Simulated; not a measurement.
in.yaml

```yaml
crystal:
  periodic: [false, false, false]
  atoms:
    - {symbol: Sn, position_ang: [0.000000, 0.000000, 0.000000]}
    - {symbol: H, position_ang: [0.000000, 0.000000, 1.526000]}
basis:
  gaussian: {orbitals: def2-mTZVP}
total_charge: 1
magnetization: {spin_polarized: false, initial_magnetization: 2}
correlation: {method: fic_nevpt4_sd, electrons: outside_noble_gas, active_space: {window: {electrons: 2, orbitals: 5}, states: [{multiplicity: 3, weights: [0.5, 1]}], root: 1}}
scf: {lower_state_search: full}
```

```sh
$ dft run in.yaml --threads 1 --pin off --events-out ev --progress --plain --max-ram 2393MiB
```

The program prints:

```
780 factors; integrals over basis functions are off by at most 1.5e-7 eV
mean field evaluation 1: about -5811.0552 eV, gradient 6.5e0 eV
mean field evaluation 2: about -5811.0796 eV, gradient 6.5e0 eV
mean field evaluation 4: about -5811.4783 eV, gradient 9.1e-1 eV
mean field evaluation 8: about -5811.5065 eV, gradient 9.4e-2 eV
mean field evaluation 16: about -5811.5100 eV, gradient 3.3e-1 eV
mean field evaluation 32: about -5802.4776 eV, gradient 1.8e1 eV
mean field evaluation 64: about -5810.4724 eV, gradient 1.5e1 eV
mean field -5811.50683143 eV, -213.5689368743 hartree, gradient 7.0e-6 eV, S^2 2.000000; 6 other end points of the search recorded, 0 dependent functions left out
reference -5811.50683143 eV, -213.5689368743 hartree; 12, 10 occupied and 27, 29 virtual orbitals, 780 factors
state -5811.54760538 eV, -213.5704352892 hartree
state -5811.49958898 eV, -213.5686707192 hartree
state -5811.54760538 eV, -213.5704352892 hartree; corrected -5812.71564202 eV, -213.6133598442 hartree
state -5811.49958898 eV, -213.5686707192 hartree; corrected -5812.70365767 eV, -213.6129194275 hartree
Total energy: -5812.70365767 eV, -213.6129194275 hartree
```

Ran on 1 thread of Arm Neoverse V1, shared host: 2.9 s wall, 0.1 GiB peak host memory.
